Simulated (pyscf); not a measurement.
H₃C–C(CH₃)(OH)–Ag (SMILES C[C](C)(O)[Ag]) → H₃C–C(=O)–CH₂–Ag (SMILES CC(=O)[CH2][Ag]) + H₂ (SMILES [H][H]) (multi-bond step; singlet surface; Ag–C, H–O, C–H broken, Ag–C, H–H formed). Structures and frequencies: ωB97X-D3(BJ)/def2-SVP in PySCF. Energies in kJ/mol from the reactant's lowest minimum found.

| level | barrier | reaction energy |
|---|---|---|
| ωB97X-D3(BJ)/def2-TZVP | 271.6 | +33.9 |
| r²SCAN/def2-TZVP | ___ | ___ |
| B3LYP-D3(BJ)/def2-TZVP | 248.7 | +31.1 |
| M06-2X/def2-TZVP | 265.9 | +35.5 |
| ωB97M-D3(BJ)/def2-TZVP | ___ | +33.2 |
| HF/def2-TZVP | 329.0 | -3.4 |

Problem. Some entries are withheld; supply them.

Solution. 
- r²SCAN/def2-TZVP, barrier: 237.4
- r²SCAN/def2-TZVP, reaction energy: +39.3
- ωB97M-D3(BJ)/def2-TZVP, barrier: 265.4

The functionals in the table span 34.2 kJ/mol in this barrier, from r²SCAN to ωB97X-D3(BJ). The products may also form a dative adduct at H₃C–C(=O)–CH₂–Ag; it and routes through it were not searched. From the product side, •H₂C–C(CH₃)=O + Ag• + H₂ lies, by one bond made or cut, 55.2 kJ/mol under this saddle at ωB97M-D3(BJ). H₃C–C(CH₃)(OH)–Ag lies 23.6 kJ/mol over its isomer H₃C–CH(CH₃)–O–Ag (electronic energy, ωB97M-D3(BJ)). This is the saddle that the search found; another between the same sides may lie lower. Elements past Kr carry the def2 core potentials, without spin-orbit coupling.
